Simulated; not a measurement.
# The cluster Ge2Sb (doublet): reading failed and doubtful runs

Aim: try 2 inputs for the cluster Ge2Sb (doublet) as typed, read how each ends, and find what has to change.

Computed with an electronic-structure code, Gaussian basis. Level: the settings change from run to run.

3 further runs of the same task are left out: 3 set aside as unsound or not needed.

### 1 The relaxed structure

The geometry comes from an earlier relaxation with PBE0-D4 in a triple-zeta def2 set; it is a stationary point. Sb takes a core potential in def2 sets; no spin-orbit term is included.

3 atoms, charge 0, spin multiplicity 2.

Atoms are counted from 1 here; the program's logs count them from 0.

Bond lengths: Sb1–Ge2 2.543 Å, Sb1–Ge3 2.547 Å, Ge2–Ge3 2.580 Å. Angles: Ge2–Sb1–Ge3 60.9°, Sb1–Ge2–Ge3 59.6°, Sb1–Ge3–Ge2 59.5°.

Coordinates:

```xyz
3
charge 0, multiplicity 2
Sb    0.4430    0.0782    1.3917
Ge    0.8537   -0.6841   -0.9996
Ge   -1.2967    0.6060   -0.3922
```

### 2 Try 1

Input file in.yaml:

```yaml
crystal:
  periodic: [false, false, false]
  atoms:
    - {symbol: Sb, position_ang: [0.442956, 0.078159, 1.391728]}
    - {symbol: Ge, position_ang: [0.853709, -0.684113, -0.999570]}
    - {symbol: Ge, position_ang: [-1.296665, 0.605953, -0.392157]}
basis:
  gaussian: {orbitals: def2-SVP}
magnetization: {spin_polarized: true, initial_magnetization: 3}
hamiltonian: {xc: {name: B3LYP-D3}}
scf: {lower_state_search: full}
```

Started as:

```sh
$ dft run in.yaml --threads 4 --pin off --events-out ev --progress --plain --max-ram 3916MiB
```

Output:

```text
Error: YAML parse error: error: line 10 column 19: hamiltonian.xc: no functional is named "B3LYP-D3"; the names, which are not case-sensitive, are SVWN5, SPW92, PBE, PBE0, PBEsol, revPBE, revPBE0, RPBE, rPW86-PBE, HSE06, wPBEh, LC-wPBE, HISS, HF, BLYP, B3LYP, B3LYP5, BHLYP, CAM-B3LYP, r2SCAN, r2SCANh, r2SCAN0, r2SCAN50, B97, wB97, wB97X, wB97X-V, B97M-V, wB97M-V, B2PLYP, B2GP-PLYP, PBE0-DH, PBE-QIDH
  --> <input>:10:19
   |
 8 |   gaussian: {orbitals: def2-SVP}
 9 | magnetization: {spin_polarized: true, initial_magnetization: 3}
10 | hamiltonian: {xc: {name: B3LYP-D3}}
   |                   ^ hamiltonian.xc: no functional is named "B3LYP-D3"; the names, which are not case-sensitive, are SVWN5, SPW92, PBE, PBE0, PBEsol, revPBE, revPBE0, RPBE, rPW86-PBE, HSE06, wPBEh, LC-wPBE, HISS, HF, BLYP, B3LYP, B3LYP5, BHLYP, CAM-B3LYP, r2SCAN, r2SCANh, r2SCAN0, r2SCAN50, B97, wB97, wB97X, wB97X-V, B97M-V, wB97M-V, B2PLYP, B2GP-PLYP, PBE0-DH, PBE-QIDH
11 | scf: {lower_state_search: full}
   |
```

Run time: 0.05 s. Hardware: 4 threads of Arm Neoverse V1, shared host.

What is wrong: The program refused the input. The method's name isn't one that the program takes here. It also asks for charge 0 and multiplicity 4, another species or state than the molecule above. Cure: name a functional that the program knows, and set charge and spin to those of the species named.

### 3 Try 2

Input file in.yaml:

```yaml
crystal:
  periodic: [false, false, false]
  atoms:
    - {symbol: Sb, position_ang: [0.442956, 0.078159, 1.391728]}
    - {symbol: Xx, position_ang: [0.853709, -0.684113, -0.999570]}
    - {symbol: Ge, position_ang: [-1.296665, 0.605953, -0.392157]}
basis:
  gaussian: {orbitals: def2-TZVPP, fitting: {mean_field: cc-pVTZ-jkfit}}
magnetization: {spin_polarized: true, initial_magnetization: 1}
hamiltonian: {xc: {name: PBE0}, dispersion: d3bjatm}
scf: {lower_state_search: off}
```

Same command.

Output:

```text
Error: YAML parse error: error: line 5 column 16: `Xx` is not an element symbol (H … Og, case-exact)
 --> <input>:5:16
  |
3 |   atoms:
4 |     - {symbol: Sb, position_ang: [0.442956, 0.078159, 1.391728]}
5 |     - {symbol: Xx, position_ang: [0.853709, -0.684113, -0.999570]}
  |                ^ `Xx` is not an element symbol (H … Og, case-exact)
6 |     - {symbol: Ge, position_ang: [-1.296665, 0.605953, -0.392157]}
7 | basis:
  |
```

It took 0.05 s on 4 threads of Arm Neoverse V1, shared host.

Diagnosis: The program refused the input. An element symbol is wrong. To mend it, correct the symbol.

### 4 How the tries ended

```
try              level    ended                                                    cause    time
  1  B3LYP-D3/def2-SVP  refused  the method's name isn't one that the program takes here  0.05 s
  2    PBE0/def2-TZVPP  refused                               an element symbol is wrong  0.05 s
```

**Reading.** 2 refused. A refusal costs next to no computing time.
